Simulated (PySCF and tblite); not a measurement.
Results of a calculation; reference values are marked as such.
5 constitutional isomers of C4H8O:

```
isomer                                SMILES
     A   [OH:1][CH2:2][CH:3]1[CH2:4][CH2:5]1
     B     [CH2:1]=[CH:2][O:3][CH2:4][CH3:5]
     C  [CH3:1][CH2:2][C@@H:3]1[CH2:4][O:5]1
     D  [CH3:1][C@H:2]1[O:3][C@@H:4]1[CH3:5]
     E   [CH2:1]1[CH2:2][CH2:3][O:4][CH2:5]1
```

Each isomer is a Boltzmann average at 298.15 K over at most 4 conformers: GFN2-xTB geometries, energies TPSS/def2-TZVP (IEF-PCM, dichloromethane) (D3(BJ) added where defined), GIAO shieldings PBE0/pcSseg-1 (IEF-PCM, dichloromethane), GFN2-xTB thermal terms. Programs: PySCF with density fitting and tblite.

Q: What shifts does each isomer give (ppm; of two unlike H on one atom, a is the less shielded)?

A: 
A: ¹H (against TMS): 3.73 (H2, 2H), 1.04 (H3, 1H), 0.52 (H4a/H5a, 2H), 0.17 (H4b/H5b, 2H). ¹³C (against TMS): 73.5 (C2), 17.4 (C3), 4.0 (C4/C5). H not on carbon is left out.

B: ¹H (against TMS): 6.84 (H2, 1H), 4.27 (H1a, 1H), 4.26 (H1b, 1H), 3.88 (H4, 2H), 1.41 (H5, 3H). ¹³C (against TMS): 161.8 (C2), 88.6 (C1), 67.0 (C4), 17.5 (C5).

C: ¹H (against TMS): 2.73 (H3, 1H), 2.65 (H4a, 1H), 2.35 (H4b, 1H), 1.61 (H2a, 1H), 1.47 (H2b, 1H), 1.08 (H1, 3H). ¹³C (against TMS): 52.3 (C3), 44.3 (C4), 30.9 (C2), 12.4 (C1).

D: ¹H (against TMS): 2.48 (H2/H4, 2H), 1.32 (H1/H5, 6H). ¹³C (against TMS): 53.5 (C2/C4), 20.3 (C1/C5).

E: ¹H (against TMS): 4.09 (H3/H5, 4H), 1.90 (H1/H2, 4H). ¹³C (against TMS): 73.4 (C3/C5), 30.6 (C1/C2).

H on N, O and S are left out: they exchange, and hydrogen bonds move them by several ppm. Shifts are unscaled: against experiment ¹³C can be off by 15 ppm or more and ¹H by 0.8 ppm. A nearly planar conformer is counted with its mirror image, so its weight may be doubled.

The run behind this (13 atoms in its input) took 4.6 min of wall time on one thread of AMD EPYC 9R45, with a peak memory of 0.88 GiB. The host was shared, so the time is rough.
